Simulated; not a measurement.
C4H6F2 (`C/C=C\C(F)F`) at its PBE0-D4/def2-TZVP geometry, where that method's forces vanish. Charge 0, multiplicity 1.

```xyz
12

C     0.6479   -1.4906    0.2510
C     0.4536   -0.4602   -0.8065
C    -0.1456    0.7207   -0.7053
C    -0.7658    1.2762    0.5216
F    -2.0837    1.5448    0.2971
F    -0.1810    2.4653    0.8424
H     1.7140   -1.6977    0.3842
H     0.1835   -2.4338   -0.0518
H     0.2361   -1.2076    1.2187
H     0.8595   -0.7214   -1.7812
H    -0.2136    1.3745   -1.5695
H    -0.7048    0.6298    1.3994
```

Problem. What forces (eV/Å) does r2SCAN-D4/def2-TZVPP give on these atoms in the Gaussian-basis code of the program? (An estimate is asked.)

Solution. The calculation gave: 
```
C1   0.001 -0.046  0.074
C2   0.097 -0.147 -0.085
C3  -0.079  0.184 -0.032
C4   0.197 -0.427  0.026
F5  -0.381  0.096 -0.073
F6   0.160  0.358  0.081
H7  -0.015 -0.012 -0.005
H8   0.019  0.004  0.004
H9   0.011 -0.011 -0.022
H10  0.005 -0.015  0.002
H11 -0.008  0.013  0.007
H12 -0.008  0.001  0.024
```

Wall-clock times of runs on this molecule (12 atoms): PBE0-D4/def2-TZVPP single point, 2.9 s; r2SCAN-D4/def2-TZVPP single point, 4.2 s; PBE0-D4/def2-TZVP relaxation, 2 min. They ran on 4 threads of Intel Xeon Platinum 8259CL. The hosts were shared with other jobs. The program was a development build.
